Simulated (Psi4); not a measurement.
# C5H12S (SMILES CCCCSC): B2PLYP/6-31G(d) (density fitting for correlation, spherical functions)

What is the energy change on altering one bond length of C5H12S at B2PLYP/6-31G* (density fitting for correlation, spherical functions)? 

The results are computed with Psi4 1.11.

## (1) The structure to begin with

The species is C5H12S (18 atoms), meant as a singlet with charge 0. As SMILES, `CCCCSC`. The shape is that of a PBE0-D4/def2-TZVP optimisation. This is one conformer, not always the lowest.

Some bond lengths: C1–C2 1.518 Å, C2–C3 1.519 Å, C3–C4 1.520 Å, C4–S5 1.807 Å, S5–C6 1.796 Å, C1–H7 1.094 Å, C1–H8 1.094 Å, C1–H9 1.092 Å, C2–H10 1.094 Å, C2–H11 1.097 Å, C3–H12 1.097 Å, C3–H13 1.096 Å, C4–H14 1.094 Å, C4–H15 1.094 Å, C6–H16 1.090 Å, C6–H17 1.091 Å. Some angles: C1–C2–C3 112.7°, C2–C3–C4 114.1°, C3–C4–S5 115.7°, C4–S5–C6 100.4°, C1–C2–H10 110.1°, C1–C2–H11 109.7°, C3–C2–H10 109.0°, C3–C2–H11 109.0°, C2–C1–H7 111.1°, C2–C1–H8 111.4°.

## (2) A single-point energy at B2PLYP/6-31G(d) (density fitting for correlation, spherical functions)

The input, c5h12s.inp:

```
memory 1.6 GB

molecule geom {
  0 1
  C      1.055610    -0.480550     2.329440
  C      1.168940    -0.245100     0.833860
  C     -0.016890    -0.796250     0.061620
  C      0.050040    -0.549800    -1.436940
  S     -0.003860     1.182010    -1.948900
  C     -1.707260     1.585930    -1.546440
  H      0.163220     0.003200     2.737010
  H      0.985000    -1.547380     2.560830
  H      1.920660    -0.081950     2.864070
  H      1.260600     0.825700     0.628330
  H      2.088100    -0.707590     0.454690
  H     -0.086610    -1.879390     0.223800
  H     -0.945540    -0.375800     0.464140
  H      0.995160    -0.925740    -1.840160
  H     -0.752230    -1.082490    -1.955840
  H     -1.879100     2.606020    -1.891400
  H     -1.895560     1.548880    -0.472570
  H     -2.400270     0.920270    -2.065500
  units angstrom
  symmetry c1
}

set basis 6-31G*
set puream true
set e_convergence 1e-09
set d_convergence 1e-08
set scf_type pk
set dft_radial_points 99
set dft_spherical_points 590
set num_frozen_docc 10

E = energy("b2plyp")
```

Command:

```
$ psi4 -n 1 c5h12s.inp c5h12s.out
```

c5h12s.out:

```text
[...]
  Running in c1 symmetry.
[...]
  Nuclear repulsion =  306.875689928919599
[...]
  Multiplicity = 1
[...]
  Nalpha       = 29
  Nbeta        = 29
[...]
    Number of basis functions: 112
[...]
   @RKS iter   1:  -595.01348786986057   -5.43391e-01   5.80826e-03 DIIS/ADIIS
[...]
   @RKS iter  11:  -595.25623554406309   -1.06866e-11   7.14930e-09 DIIS
[...]
    Orbital Energies [Eh]
    ---------------------
    Doubly Occupied:
       1A    -90.130890     2A    -10.638942     3A    -10.634664
       4A    -10.613712     5A    -10.604899     6A    -10.600166
       7A     -8.341110     8A     -6.188165     9A     -6.185194
      10A     -6.180407    11A     -0.935127    12A     -0.885579
      13A     -0.827739    14A     -0.753412    15A     -0.692311
      16A     -0.648042    17A     -0.543289    18A     -0.518339
      19A     -0.500449    20A     -0.496520    21A     -0.483687
      22A     -0.457157    23A     -0.447201    24A     -0.404530
      25A     -0.401799    26A     -0.390318    27A     -0.382872
      28A     -0.347542    29A     -0.262697
[...]
  @RKS Final Energy:  -595.25623554406309
   => Energetics <=
    Nuclear Repulsion Energy =            306.8756899289195985
    One-Electron Energy =               -1423.6201543006932297
    Two-Electron Energy =                 548.9162724040111243
    DFT Exchange-Correlation Energy =     -27.4280435763006665
    Empirical Dispersion Energy =           0.0000000000000000
    VV10 Nonlocal Energy =                  0.0000000000000000
    Total Energy =                       -595.2562355440630881
[...]
 Multipole Moments:
 ------------------------------------------------------------------------------------
     Multipole            Electronic (a.u.)      Nuclear  (a.u.)        Total (a.u.)
 ------------------------------------------------------------------------------------
 L = 1.  Multiply by 2.5417464519 to convert [e a0] to [Debye]
 Dipole X            :          0.7097818           -1.1551477           -0.4453659
 Dipole Y            :          3.6325981           -4.0087414           -0.3761433
 Dipole Z            :         -7.4991271            7.8003030            0.3011759
 Magnitude           :                                                    0.6561566
[...]
```

Wall time 47 s (1 thread of Intel Xeon 6975P-C (Granite Rapids), shared host); peak memory 0.71 GiB.

## (3) The distorted shape at the same level

The input, c5h12s.json:

```json
{
  "schema_name": "qcschema_input",
  "schema_version": 1,
  "molecule": {
    "schema_name": "qcschema_molecule",
    "schema_version": 2,
    "symbols": ["C", "C", "C", "C", "S", "C", "H", "H", "H", "H", "H", "H", "H", "H", "H", "H", "H", "H"],
    "geometry": [2.15291017, 1.54800695, 4.03424591, 2.36707283, 1.99294297, 1.20800931, 0.1261789, 0.95142041, -0.25131279, 0.25265827, 1.41714342, -3.08318077, 0.15080203, 4.68979002, -4.05064496, -3.06815745, 5.45308819, -3.29010578, 0.46653748, 2.46216196, 4.80444159, 2.01947661, -0.46800957, 4.47150964, 3.78761776, 2.30125178, 5.04455019, 2.54028513, 4.0164617, 0.8196139, 4.1040335, 1.11896353, 0.49148186, -0.16366918, -3.55153238, 0.42292071, -1.62871526, 1.74595576, 0.50933977, 2.03867623, 0.70671978, -3.84515614, -1.26341231, 0.41050521, -4.06375965, -3.39288798, 7.38077891, -3.9419857, -3.42399288, 5.38307384, -1.26078559, -4.37775655, 4.1951731, -4.27098702],
    "molecular_charge": 0,
    "molecular_multiplicity": 1,
    "fix_symmetry": "c1"
  },
  "driver": "energy",
  "model": {
    "method": "b2plyp",
    "basis": "6-31G*"
  },
  "keywords": {
    "reference": "rks",
    "puream": true,
    "e_convergence": 1e-09,
    "d_convergence": 1e-08,
    "scf_type": "pk",
    "dft_radial_points": 99,
    "dft_spherical_points": 590,
    "num_frozen_docc": 10
  }
}
```

Command:

```
$ psi4 --qcschema c5h12s.json -n 1 --memory 1600MB
```

stdout:

```text
[...]
  Running in c1 symmetry.
[...]
  Nuclear repulsion =  302.848650034808657
[...]
  Multiplicity = 1
[...]
  Nalpha       = 29
  Nbeta        = 29
[...]
    Number of basis functions: 112
[...]
   @RKS iter   1:  -594.68973236340321   -5.54522e-01   6.55837e-03 ADIIS/DIIS
[...]
   @RKS iter  12:  -595.07524991061098   -1.78488e-11   9.84515e-09 DIIS
[...]
    Orbital Energies [Eh]
    ---------------------
    Doubly Occupied:
       1A    -90.151645     2A    -10.692959     3A    -10.657005
       4A    -10.648406     5A    -10.626578     6A    -10.605612
       7A     -8.361764     8A     -6.208754     9A     -6.205865
      10A     -6.200903    11A     -0.950467    12A     -0.899172
      13A     -0.839134    14A     -0.760171    15A     -0.703718
      16A     -0.656115    17A     -0.544328    18A     -0.523896
      19A     -0.516075    20A     -0.509330    21A     -0.497306
      22A     -0.463710    23A     -0.437883    24A     -0.417770
      25A     -0.410605    26A     -0.405861    27A     -0.379472
      28A     -0.282449    29A     -0.260311
[...]
  @RKS Final Energy:  -595.07524991061098
   => Energetics <=
    Nuclear Repulsion Energy =            302.8486500348086565
    One-Electron Energy =               -1414.6316702399517453
    Two-Electron Energy =                 544.0359462662371470
    DFT Exchange-Correlation Energy =     -27.3281759717049262
    Empirical Dispersion Energy =           0.0000000000000000
    VV10 Nonlocal Energy =                  0.0000000000000000
    Total Energy =                       -595.0752499106109781
[...]
 Multipole Moments:
 ------------------------------------------------------------------------------------
     Multipole            Electronic (a.u.)      Nuclear  (a.u.)        Total (a.u.)
 ------------------------------------------------------------------------------------
 L = 1.  Multiply by 2.5417464519 to convert [e a0] to [Debye]
 Dipole X            :          0.8888138           -1.2244413           -0.3356275
 Dipole Y            :          5.7947836           -5.0852566            0.7095270
 Dipole Z            :         -7.9222055            7.9614912            0.0392857
 Magnitude           :                                                    0.7858866
[...]
```

The result, in JSON:

```text
{
 "driver": "energy",
 "model": {
  "method": "b2plyp",
  "basis": "6-31G*"
 },
 "success": true,
 "return_result": -595.3455935690744,
 "properties": {
  "calcinfo_nbasis": 112,
  "calcinfo_nmo": 112,
  "calcinfo_nalpha": 29,
  "calcinfo_nbeta": 29,
  "calcinfo_natom": 18,
  "nuclear_repulsion_energy": 302.84865003480866,
  "return_energy": -595.3455935690744,
  "scf_one_electron_energy": -1414.6316702399517,
  "scf_two_electron_energy": 544.0359462662371,
  "scf_xc_energy": -27.328175971704926,
  "scf_dipole_moment": [-0.33562754749362655, 0.7095269961561765, 0.03928567902504998],
  "scf_total_energy": -595.075249910611,
  "scf_iterations": 12
 }
}
```

It took 51 s on 1 thread of Intel Xeon 6975P-C (Granite Rapids), shared host; peak memory 0.72 GiB.

## (4) What came out

Level: B2PLYP/6-31G* (density fitting for correlation, spherical functions), 10 core orbitals frozen.

```
                                                          quantity          value
                                         first shape: total energy  -595.51203 Eh
                    first shape: HOMO energy (SCF part's orbitals)       -7.15 eV
                    first shape: LUMO energy (SCF part's orbitals)        3.09 eV
                  first shape: HOMO–LUMO gap (SCF part's orbitals)       10.24 eV
                                     distorted shape: total energy  -595.34559 Eh
                distorted shape: HOMO energy (SCF part's orbitals)       -7.08 eV
                distorted shape: LUMO energy (SCF part's orbitals)       -1.24 eV
              distorted shape: HOMO–LUMO gap (SCF part's orbitals)        5.84 eV
energy change with the C3–H12 bond stretched from 1.097 to 2.414 Å       4.529 eV
```

With the C3–H12 bond stretched from 1.097 to 2.414 Å the energy rises by 4.53 eV (437 kJ/mol). The first shape isn't relaxed at this level, so the change isn't measured from a minimum. A restricted reference can't describe the breaking bond well at this length.
